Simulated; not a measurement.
Species: methylenecyclopropane, C4H6 (charge 0, singlet). 
Structure (B3LYP-D3(BJ)/def2-TZVP minimum search):
SMILES: C=C1CC1
```xyz
10

C     -0.0001    -0.0010     0.3152
C     -0.0109    -0.7656    -0.9306
C      0.0114     0.7712    -0.9260
C     -0.0005    -0.0049     1.6307
H     -0.9288    -1.2554    -1.2350
H      0.8927    -1.2818    -1.2345
H      0.9296     1.2628    -1.2268
H     -0.8919     1.2893    -1.2273
H     -0.0141    -0.9321     2.1913
H      0.0127     0.9188     2.1969
```

Basis-set convergence of Hartree-Fock and CCSD correlation energies (hartree) with the program. Cores are frozen in the correlated levels unless marked. No spin-orbit coupling. Non-relativistic.

```
basis    functions       E(HF)  E(corr, CCSD)
-------  ---------  ----------  -------------
cc-pVDZ          -  -154.89967       -0.58331
cc-pVTZ        204           ?              ?
```

Question: Complete the blanks.

Answer: 
- cc-pVTZ, E(HF): -154.94257
- cc-pVTZ, E(corr, CCSD): -0.69023
